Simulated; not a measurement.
# Correcting a cheap level on N-containing molecules

The atomisation enthalpy at 298 K in kJ/mol of 6 N-containing molecules: x at MP2/def2-SVP, y from tabulated heats of molecules and atoms (CRC Handbook of Chemistry and Physics). Shapes, held fixed at every level: PBE0-D4/def2-TZVP. Flexible molecules stand in one conformer, not always the lowest. Computed values hold a harmonic thermal term (PBE0-D4/def2-TZVP) and the atoms' spin-orbit lowering. Programs: an electronic-structure code.

| molecule | x (kJ/mol) | y (kJ/mol) |
| --- | --- | --- |
| C3H7N (cyclopropylamine) | 3905 | 4072 |
| C3H5NO (acrylamide) | 3950 | 4092 |
| C3H7NO (dimethylformamide) | 4426 | ? |
| C4H7N (isobutyronitrile) | 4688 | 4843 |
| C5H7N (2-methyl-1H-pyrrole) | 5369 | 5509 |
| C4H11N (tert-butylamine) | 5610 | 5859 |

**Question.** Fit y = c + s·x to the known rows and predict y for C3H7NO.

**Answer.** 
1. Means of the 5 rows: x = 4704.40, y = 4875.0.
2. Σ(Δx)² = 2470233, Σ(Δx·Δy) = 2545605, so the slope is 2545605/2470233 = 1.0305.
3. Intercept: 4875.0 − (1.0305) × 4704.40 = 27.1. The largest residual of the fit is 51.
4. C3H7NO: 27.1 + 1.0305 × 4426 = 4588 kJ/mol.

The tabulated heats give 4591 kJ/mol, so the prediction is off by -3 kJ/mol, within the largest residual. Uncorrected, MP2/def2-SVP misses it by -165 kJ/mol, and the other rows by 171 on average. The line removes about 100 % of this miss. Left out in turn, the other rows are missed by 51 kJ/mol on average.

Run times: 12 timed runs behind this (inputs of 10 to 16 atoms) needed 1.8 s to 5.1 min of wall time each (median 36 s), on 4 threads of various Arm Neoverse and Intel Xeon processors (where recorded). Some hosts were shared, and the program was a development build.
